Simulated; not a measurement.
Input (X2C-CCSD(T)/cc-pVTZ-DK):

Input:
```yaml
crystal:
  periodic: [false, false, false]
  atoms:
    - {symbol: C, position_ang: [-0.11297246, -0.82618696, -0.93497238]}
    - {symbol: S, position_ang: [-0.00494597, -0.01071399, 0.86956393]}
    - {symbol: C, position_ang: [-0.02158301, 0.64831402, -0.84621075]}
    - {symbol: H, position_ang: [0.92219812, -1.19358984, -1.06328472]}
    - {symbol: H, position_ang: [0.88672315, 1.20370038, -1.10909744]}
    - {symbol: H, position_ang: [-0.92245285, 1.22855104, -1.05354184]}
basis:
  gaussian:
    orbitals: cc-pVTZ-DK
total_charge: -1
magnetization: {spin_polarized: false}
correlation: {method: ccsd_t, electrons: outside_noble_gas}
```

Output:

```
Functional definition: HF
integrals: 0.26 GiB planned
776 factors; integrals over basis functions are off by at most 1.1e-3 eV
mean field: 0.36 GiB planned
mean field evaluation 1: about -12952.9204 eV, gradient 2.1e1 eV
mean field evaluation 2: about -12952.9236 eV, gradient 2.1e1 eV
mean field evaluation 4: about -12954.3630 eV, gradient 2.9e0 eV
mean field evaluation 8: about -12954.4084 eV, gradient 1.5e-1 eV
mean field evaluation 16: about -12954.1279 eV, gradient 9.7e0 eV
mean field -12954.40867704 eV, -476.0657380675 hartree, gradient 2.1e-6 eV, S^2 0.000000; 0 other end points of the search recorded, 0 dependent functions left out
7 core orbitals not correlated
reference -12954.40867704 eV, -476.0657380675 hartree; 9, 9 occupied and 120, 120 virtual orbitals, 776 factors
second order -14.18559700 eV of doubles, -0.00000000 eV of singles
coupled cluster: 0.68 GiB planned
cycle   1  -14.42726927 eV  change   -2.4e-1 eV  update   9.3e-2
cycle   2  -14.82252760 eV  change   -4.0e-1 eV  update   2.8e-2
cycle   3  -14.91088590 eV  change   -8.8e-2 eV  update   1.5e-2
cycle   4  -14.90368146 eV  change    7.2e-3 eV  update   4.2e-3
cycle   5  -14.90371793 eV  change   -3.6e-5 eV  update   2.1e-3
cycle   6  -14.90376569 eV  change   -4.8e-5 eV  update   7.3e-4
cycle   7  -14.90346392 eV  change    3.0e-4 eV  update   2.7e-4
cycle   8  -14.90353869 eV  change   -7.5e-5 eV  update   1.3e-4
cycle   9  -14.90355016 eV  change   -1.1e-5 eV  update   5.8e-5
cycle  10  -14.90351738 eV  change    3.3e-5 eV  update   2.9e-5
cycle  11  -14.90354373 eV  change   -2.6e-5 eV  update   1.0e-5
cycle  12  -14.90354200 eV  change    1.7e-6 eV  update   3.9e-6
perturbative correction -0.76398277 eV, -0.0280758491 hartree
Total energy: -12970.07620181 eV, -476.6415089832 hartree
Relativity: scalar
```
